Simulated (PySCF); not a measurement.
Isomers of C4H8S. Computed with PySCF, TDDFT B3LYP/def2-SVPD, vertical, gas phase, core orbitals frozen in the response. Geometries: GFN2-xTB; one conformer of each isolated species. Triplets are in the Tamm–Dancoff approximation.

A. `CC[C@H]1CS1`
B. `CC1CSC1`
C. `CC1(C)CS1`
D. `C=CSCC`

Lowest singlet levels (six at most, fewer where fewer were computed) with oscillator strengths:

1. 263 nm (f 0.000); 215 nm (f 0.021); 207 nm (f 0.023); 188 nm (f 0.036); 186 nm (f 0.000); 175 nm (f 0.014); T1 4.33 eV
2. 272 nm (f 0.000); 223 nm (f 0.000); 219 nm (f 0.030); 204 nm (f 0.029); 182 nm (f 0.005); 181 nm (f 0.003); T1 4.12 eV
3. 258 nm (f 0.000); 215 nm (f 0.004); 205 nm (f 0.044); 197 nm (f 0.038); 185 nm (f 0.001); 176 nm (f 0.013); T1 4.41 eV
4. 234 nm (f 0.006); 226 nm (f 0.181); 215 nm (f 0.011); 205 nm (f 0.019); 193 nm (f 0.021); 185 nm (f 0.010); T1 3.88 eV

Task: Match each spectrum to its molecule.

Result: 1 = C, 2 = B, 3 = A, 4 = D.
- A: S1 at 4.80 eV, HOMO→LUMO (98%); Löwdin shares by element: HOMO sulfur 75%, carbon 17% or more; LUMO sulfur 54%, carbon 30% or more (atoms not listed hold the other 16%); HOMO -6.24 and LUMO -0.09 eV.
- B: S1 at 4.55 eV, HOMO→LUMO (98%); Löwdin shares by element: HOMO sulfur 71%, carbon 19% or more; LUMO sulfur 60%, carbon 23% or more (atoms not listed hold the other 17%); HOMO -6.03 and LUMO -0.13 eV; point group Cs, 2 of its 6 listed states under f = 0.0005.
- C: S1 at 4.72 eV, HOMO→LUMO (97%); Löwdin shares by element: HOMO sulfur 75%, carbon 15% or more; LUMO sulfur 51%, carbon 31% or more (atoms not listed hold the other 19%); HOMO -6.19 and LUMO -0.14 eV; point group Cs, 2 of its 6 listed states under f = 0.0005.
- D: S1 at 5.29 eV, HOMO→LUMO+1 (89%); Löwdin shares by element: HOMO sulfur 48%, carbon 43% or more; LUMO carbon 62% or more, sulfur 12%, hydrogen 6% or more (atoms not listed hold the other 19%); HOMO -6.01 and LUMO -0.10 eV.
A and C have S1 within 0.09 eV of each other; their strongest listed levels stand at 6.04 eV (f 0.044) and 6.59 eV (f 0.036).

Cost: 4 timed runs behind this (TDDFT B3LYP/def2-SVPD; inputs of 13 atoms) needed 15 to 31 s of wall time each, on one thread of Arm Neoverse N1 or Arm Neoverse V2 (where recorded). Some hosts were shared, so the times are rough.
